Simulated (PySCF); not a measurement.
# BH2 (boron dihydride) at UCCSD(T)/cc-pVDZ

Aim: the vertical doublet–quartet gap of BH2 (boron dihydride) at UCCSD(T)/cc-pVDZ, from 2 runs. Input form: a Python script.

Program for the calculation: PySCF 2.14.0.

7 further runs of the same task are left out: 7 set aside as unsound or not needed.

### Step 1. The structure to begin with

The species is BH2 (3 atoms), meant as a doublet with charge 0. As SMILES, `[BH2]`. Geometry: relaxed at GFN2-xTB.

Bond lengths: B1–H2 1.159 Å, B1–H3 1.159 Å. Angles: H2–B1–H3 128.4°.

### Step 2. A single-point energy at UCCSD(T)/cc-pVDZ

File calc.py:

```python
from pyscf import gto, scf, cc

molecule = gto.M(
    atom='B 0.262840 -0.166230 0.128640; H 0.280020 0.985320 0.260980; H -0.542860 -0.819090 -0.389630',
    verbose=3,
    max_memory=1860,
    spin=1,
    basis='cc-pvdz',
)

myscf = scf.UHF(molecule)
myscf.conv_tol = 1e-10
myscf.kernel()
if not myscf.converged:
    myscf = myscf.newton().run(myscf.mo_coeff, myscf.mo_occ)

mycc = cc.CCSD(myscf, frozen=1)
mycc.kernel()
e_t = mycc.ccsd_t()
energy = mycc.e_tot + e_t
print('Final energy', energy)
```

On the command line:

```bash
$ OMP_NUM_THREADS=1 python calc.py
```

Log:

```text
converged SCF energy = -25.7517189688887  <S^2> = 0.75310135  2S+1 = 2.003099
E(UCCSD) = -25.83723697596687  E_corr = -0.08551800707815878
UCCSD(T) correction = -0.00111521847369473
Final energy -25.83835219444057
```

Wall time 1.2 s (1 thread of Arm Neoverse N1, shared host); peak memory 0.12 GiB.

### Step 3. The quartet, same level

File input.py:

```python
from pyscf import gto, scf, cc

system = gto.M(
    atom=[
    ('B', (0.262840, -0.166230, 0.128640)),
    ('H', (0.280020, 0.985320, 0.260980)),
    ('H', (-0.542860, -0.819090, -0.389630)),
],
    max_memory=1860,
    verbose=3,
    basis='cc-pvdz',
    spin=3,
    charge=0,
)

myscf = scf.UHF(system)
myscf.conv_tol = 1e-10
myscf.kernel()
if not myscf.converged:
    myscf = myscf.newton().run(myscf.mo_coeff, myscf.mo_occ)

mycc = cc.CCSD(myscf, frozen=1)
mycc.kernel()
e_t = mycc.ccsd_t()
etot = mycc.e_tot + e_t
print('E = %.10f Eh' % etot)
```

On the command line:

```bash
$ OMP_NUM_THREADS=1 python input.py
```

Log:

```text
WARN: HOMO -0.00534740234081665 >= LUMO -0.392580989783505

converged SCF energy = -25.5552179369618  <S^2> = 3.75898  2S+1 = 4.0044875
E(UCCSD) = -25.63781346852328  E_corr = -0.0825955315614865
UCCSD(T) correction = -0.00182085797975467
E = -25.6396343265 Eh
```

Run time: 1.1 s. Hardware: 1 thread of Arm Neoverse N1, shared host; peak memory 0.12 GiB.

### Step 4. Outcome

Level: UCCSD(T)/cc-pVDZ, 1 core orbital frozen.

| quantity | value |
| --- | --- |
| doublet: total energy | -25.83835 Eh |
| doublet: dipole moment (Hartree–Fock density) | 0.41 D |
| doublet: HOMO energy (Hartree–Fock orbitals) (highest over α and β) | -9.43 eV |
| doublet: LUMO energy (Hartree–Fock orbitals) (lowest over α and β) | 1.53 eV |
| doublet: correlation energy (1 core orbital frozen) | -86.6 mEh |
| doublet: (T) correction | -1.12 mEh |
| doublet: ⟨S²⟩ of the reference determinant | 0.753 |
| doublet: T1 diagnostic | 0.008 |
| quartet: total energy | -25.63963 Eh |
| quartet: dipole moment (Hartree–Fock density) | 1.31 D |
| quartet: HOMO energy (Hartree–Fock orbitals) (highest over α and β) | -8.43 eV |
| quartet: LUMO energy (Hartree–Fock orbitals) (lowest over α and β) | -3.24 eV |
| quartet: correlation energy (1 core orbital frozen) | -84.4 mEh |
| quartet: (T) correction | -1.82 mEh |
| quartet: ⟨S²⟩ of the reference determinant | 3.759 |
| quartet: T1 diagnostic | 0.016 |
| vertical energy of the quartet above the doublet | 5.407 eV |

**Reading.** At this shape the quartet lies 5.41 eV (125 kcal/mol) above the doublet. Mulliken charges (doublet) of the mean-field density run from -0.04 on H2 to +0.07 on B1; they depend strongly on the basis. The triples (doublet) make up 1.3 % of the correlation energy. Mulliken charges (quartet) of the mean-field density run from -0.37 on B1 to +0.19 on H3; they depend strongly on the basis. The triples (quartet) make up 2.2 % of the correlation energy.
